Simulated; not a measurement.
System: solid iodine. Method: G0W0@PBEsol (unnamed code hard PAW, contour deformation).

The cell has the measured lattice parameters. Conventional cell: a = 7.2579 Å, b = 4.7828 Å, c = 9.8238 Å, α = 90.00°, β = 90.00°, γ = 90.00°.

The quasiparticle gap at Γ at a fixed k mesh 2×2×1:

```
response cutoff           value (eV)
------------------------  ----------
140 eV, 1178 empty bands       2.611
175 eV, 1647 empty bands       2.597
210 eV, 2165 empty bands       2.586
280 eV, 3333 empty bands       2.573
```

Taking the value to converge with the response cutoff E as E^(−3/2), extrapolate from the last two rows.

With y = y∞ + c/w and weights w = 3043 and 4685 for the last two rows, y∞ = (w2 y2 − w1 y1)/(w2 − w1) = (4685 × 2.573 − 3043 × 2.586)/1642 = 2.549 eV, which lies 0.024 beyond the last row. Successive pairs of rows give 2.562, 2.551, 2.549. The limit also hangs on the law assumed, so its last digits aren't firm.

The other settings are not extrapolated, so this is the limit in one setting alone.

At the last cutoff the smallest gap on this mesh is 2.46 eV, with an edge away from Γ.

Spin–orbit coupling is not included; with these elements it can move the gap by several tenths of an eV or more.
